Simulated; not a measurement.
in.yaml

```yaml
crystal:
  periodic: [false, false, false]
  atoms:
    - {symbol: N, position_ang: [0.000000, 0.000000, 0.290233]}
    - {symbol: Mg, position_ang: [0.000000, 0.000000, -1.591467]}
    - {symbol: H, position_ang: [0.000000, 0.000000, 1.301233]}
basis:
  gaussian: {orbitals: 6-31G}
magnetization: {spin_polarized: false, initial_magnetization: 2}
correlation: {active_space: {ras: {orbitals: [3, 2, 13], electrons: 8, max_holes: 2, max_particles: 2}, fixed_orbitals: true}}
accuracy: high
output: {forces: true}
```

```sh
$ dft run in.yaml --threads 1 --pin off --events-out ev --progress --plain --max-ram 2393MiB
```

Log:

```
527 factors; integrals over basis functions are off by at most 3.2e-9 eV
mean field evaluation 1: about -6925.0390 eV, gradient 2.1e1 eV
mean field evaluation 2: about -6925.0804 eV, gradient 2.1e1 eV
mean field evaluation 4: about -6926.6656 eV, gradient 2.9e0 eV
mean field evaluation 8: about -6926.7269 eV, gradient 2.6e-1 eV
mean field evaluation 16: about -6926.7276 eV, gradient 2.9e-8 eV
mean field evaluation 32: about -6924.9328 eV, gradient 5.6e-2 eV
mean field -6926.72763762 eV, -254.5525455779 hartree, gradient 2.9e-8 eV, S^2 2.000000; 5 other end points of the search recorded, 0 dependent functions left out
reference -6926.72763762 eV, -254.5525455779 hartree; 11, 9 occupied and 13, 15 virtual orbitals, 527 factors
state -6929.49112653 eV, -254.6541019222 hartree
the calculation of the forces begins
Total energy: -6929.49112653 eV, -254.6541019222 hartree
Atom 0 at     0.000000     0.000000     0.290233 Å, force     0.000000    -0.000000    -0.013457 eV/Å
Atom 1 at     0.000000     0.000000    -1.591467 Å, force    -0.000000     0.000000    -0.317983 eV/Å
Atom 2 at     0.000000     0.000000     1.301233 Å, force    -0.000000     0.000000     0.331440 eV/Å
Dipole moment:     0.000000    -0.000000    -0.117780 e Å
```

Natural occupations: 1.9821 1.9714 1.9662 0.9979 0.9916 0.0288 0.0224 0.0172 0.0107 0.0038 0.0035 0.0015 0.0009 0.0007 0.0006 0.0005 0.0002 0.0001.

Forces (eV/Å):
```
N    0.000  0.000 -0.013
Mg   0.000  0.000 -0.318
H    0.000  0.000  0.331
```

Ran on 1 thread of INTEL XEON PLATINUM 8581C, shared host: 1.1 s wall, 0.15 GiB peak host memory.

Hardware used: one thread of Intel Xeon Platinum 8581C. The machine was shared with other jobs. The program was a development build.
